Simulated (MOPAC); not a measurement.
**PM7 run of C4H6O2 (methyl acrylate)**

What is the vertical ionisation energy of C4H6O2 (methyl acrylate) at PM7? 

The results are computed with MOPAC 23.2.5.

4 further runs of the same task are left out: 1 that didn't finish, 3 set aside as unsound or not needed.

## 1. Starting point

The species is C4H6O2 (12 atoms), meant as a singlet with charge 0. SMILES: `C=CC(=O)OC`. Geometry: optimised at PM7. This is one conformer, not always the lowest.

Bond lengths: C1–C2 1.333 Å, C2–C3 1.473 Å, C3–O4 1.205 Å, C3–O5 1.360 Å, O5–C6 1.424 Å, C1–H7 1.087 Å, C1–H8 1.082 Å, C2–H9 1.090 Å, C6–H10 1.095 Å, C6–H11 1.096 Å, C6–H12 1.095 Å. Some angles: C1–C2–C3 120.2°, C2–C3–O4 128.1°, C2–C3–O5 109.7°, O4–C3–O5 122.2°, C3–O5–C6 116.0°, C1–C2–H9 123.8°, C3–C2–H9 116.0°, C2–C1–H7 123.1°, C2–C1–H8 123.4°, O5–C6–H10 110.2°.

## 2. The harmonic vibrations at PM7

The input, c4h6o2.mop:

```
THERMO(298,398,100) FORCE PM7 AUX(PRECISION=9) THREADS=1


C     -2.193149 +1     1.187884 +1     0.044685 +1
C     -0.892891 +1     1.072081 +1     0.316189 +1
C     -0.152880 +1    -0.129482 +1    -0.105090 +1
O     -0.570876 +1    -1.088782 +1    -0.703627 +1
O      1.146660 +1    -0.028265 +1     0.284652 +1
C      1.986718 +1    -1.126051 +1    -0.056017 +1
H     -2.759031 +1     0.426525 +1    -0.485102 +1
H     -2.787658 +1     2.046326 +1     0.329098 +1
H     -0.314428 +1     1.828630 +1     0.847048 +1
H      2.027972 +1    -1.247807 +1    -1.143756 +1
H      2.959516 +1    -0.826971 +1     0.351074 +1
H      1.620240 +1    -2.043989 +1     0.416003 +1
```

Command:

```sh
$ mopac c4h6o2.mop
```

c4h6o2.out:

```text
MOPAC v23.2.5
PM7 CALCULATION RESULTS
[...]
           Empirical Formula: C4 H6 O2  =    12 atoms
      MOLECULAR POINT GROUP   :   Cs
[...]
 DIPOLE           X         Y         Z       TOTAL
 POINT-CHG.     0.226    -1.642    -0.012     1.658
 HYBRID        -0.001     0.119     0.000     0.119
 SUM            0.226    -1.524    -0.012     1.541
          GRADIENT NORM =   0.04379
[...]
          ZERO POINT ENERGY      55.039 KCAL/MOL
[...]
 FREQUENCY            53.52         C  6 -- H 10         +32.2% (999.0%)      0.2%
[...]
 FREQUENCY            67.14         C  1 -- C  2         +23.2% (609.2%)      0.0%
[...]
 FREQUENCY          2698.20         C  1 -- H  7         +55.8% ( 76.9%)     99.3%
[...]
 FREQUENCY          2746.92         C  6 -- H 11         +36.6% ( 58.0%)     96.6%
[...]
 FREQUENCY          2754.75         C  2 -- H  9         +91.8% ( 96.9%)    100.0%
[...]
 FREQUENCY          2767.32         C  1 -- H  8         +57.8% ( 75.5%)     95.8%
[...]
   TEMP. (K)   PARTITION FUNCTION   H.O.F.    ENTHALPY  HEAT CAPACITY ENTROPY
                                   KCAL/MOL   CAL/MOLE    CAL/K/MOL  CAL/K/MOL
 298.00  VIB.     0.8762D+02                  2657.5372    16.8037    17.8066
         ROT.     0.1279D+06                   888.2803     2.9808    26.3481
         INT.     0.1121D+08                  3545.8175    19.7845    44.1548
         TRA.     0.7722D+27                  1480.4672     4.9680    39.2693
         TOT.                      -70.384    5026.2847    24.7525    83.4241
 298.00  VIB.     0.8762D+02                  2657.5372    16.8037    17.8066
         ROT.     0.1279D+06                   888.2803     2.9808    26.3481
[...]
           FORCE CONSTANT IN CARTESIAN COORDINATES (Millidynes/A)
    ATOM   CHEMICAL       X               Y               Z
   NUMBER   SYMBOL  FORCE CONSTANT  FORCE CONSTANT  FORCE CONSTANT
      1       C       14.664084        6.507824        2.271407
      2       C       15.301676        7.808007        2.224729
      3       C        9.702397       15.547231        2.492400
      4       O        3.069596       12.202653        0.362001
      5       O        8.526810        5.939701        0.809460
      6       C        6.890854        6.897005        6.139392
      7       H        1.948532        2.973479        0.386841
      8       H        1.933893        2.999032        0.377099
      9       H        1.935363        3.219434        0.384663
     10       H        0.743298        1.730488        2.886911
[...]
 * JOB ENDED NORMALLY *
[...]
```

Wall time 0.32 s (1 thread of Arm Neoverse N1, shared host).

## 3. The doublet cation: the energy at PM7

The input, calc.mop:

```
pm7 doublet 1scf disp uhf charge=1 threads=1 aux(precision=6)
C4H6O2

C     -2.193149 1     1.187884 1     0.044685 1
C     -0.892891 1     1.072081 1     0.316189 1
C     -0.152880 1    -0.129482 1    -0.105090 1
O     -0.570876 1    -1.088782 1    -0.703627 1
O      1.146660 1    -0.028265 1     0.284652 1
C      1.986718 1    -1.126051 1    -0.056017 1
H     -2.759031 1     0.426525 1    -0.485102 1
H     -2.787658 1     2.046326 1     0.329098 1
H     -0.314428 1     1.828630 1     0.847048 1
H      2.027972 1    -1.247807 1    -1.143756 1
H      2.959516 1    -0.826971 1     0.351074 1
H      1.620240 1    -2.043989 1     0.416003 1
```

Command:

```sh
$ mopac calc.mop
```

calc.out, cut to the lines that bear on the results:

```text
MOPAC v23.2.5
PM7 CALCULATION RESULTS
[...]
           Empirical Formula: C4 H6 O2  =    12 atoms
      MOLECULAR POINT GROUP   :   Cs
[...]
     SCF FIELD WAS ACHIEVED
[...]
                              SUM =        165.27040 KCAL/MOL = FINAL HEAT OF FORMATION
          TOTAL ENERGY            =      -1152.21374 EV
          ELECTRONIC ENERGY       =      -4105.94913 EV
          CORE-CORE REPULSION     =       2953.73539 EV
          COSMO AREA              =        126.15 SQUARE ANGSTROMS
          COSMO VOLUME            =        111.25 CUBIC ANGSTROMS
          IONIZATION POTENTIAL    =         16.485710 EV
          ALPHA SOMO LUMO (EV)    =        -16.499 -6.463
          BETA  SOMO LUMO (EV)    =        -16.486 -9.513
          NO. OF ALPHA ELECTRONS  =         17
          NO. OF BETA  ELECTRONS  =         16
          MOLECULAR WEIGHT        =         86.0902         POINT GROUP:  Cs
[...]
                             CARTESIAN COORDINATES
   1    C       -2.193149000     1.187884000     0.044685000
[...]
              NET ATOMIC CHARGES AND DIPOLE CONTRIBUTIONS
  ATOM NO.   TYPE          CHARGE      No. of ELECS.   s-Pop       p-Pop
    1          C          -0.065565        4.0656     1.12787     2.93769
    2          C          -0.241313        4.2413     1.08703     3.15428
    3          C           0.378216        3.6218     1.16251     2.45928
    4          O           0.128884        5.8711     1.89871     3.97240
    5          O          -0.122010        6.1220     1.88578     4.23623
    6          C          -0.253180        4.2532     1.10495     3.14823
    7          H           0.173296        0.8267     0.82670
    8          H           0.205240        0.7948     0.79476
    9          H           0.234896        0.7651     0.76510
   10          H           0.172677        0.8273     0.82732
   11          H           0.216243        0.7838     0.78376
   12          H           0.172616        0.8274     0.82738
 DIPOLE           X         Y         Z       TOTAL
 POINT-CHG.    -1.010     0.021    -0.246     1.040
 HYBRID         0.098    -0.459    -0.209     0.514
 SUM           -0.912    -0.439    -0.455     1.110
[...]
                    (S**2)  =    0.767250
[...]
 * JOB ENDED NORMALLY *
[...]
```

It took 0.06 s on 1 thread of Arm Neoverse N1, shared host.

## 4. Outcome

At PM7:

| quantity | value |
| --- | --- |
| run 2, PM7: heat of formation | -70.4 kcal/mol |
| run 2, PM7: lowest harmonic wavenumber | 54 cm⁻¹ |
| run 2, PM7: highest harmonic wavenumber | 2767 cm⁻¹ |
| run 2, PM7: zero-point energy | 230.3 kJ/mol |
| doublet cation: total energy | -42.34307 Eh |
| doublet cation: HOMO energy (over α and β) | -16.49 eV |
| doublet cation: LUMO energy (over α and β) | -9.51 eV |
| doublet cation: dispersion energy | -2.81 kJ/mol |
| doublet cation: heat of formation | 165.3 kcal/mol |
| doublet cation: ⟨S²⟩ | 0.767 |
| vertical ionisation energy (to the doublet cation) | 10.219 eV |

**Reading.** Removing an electron at fixed nuclei costs 10.22 eV (986 kJ/mol). All 30 modes (run 2, PM7) are real, so the shape is a minimum at this level.
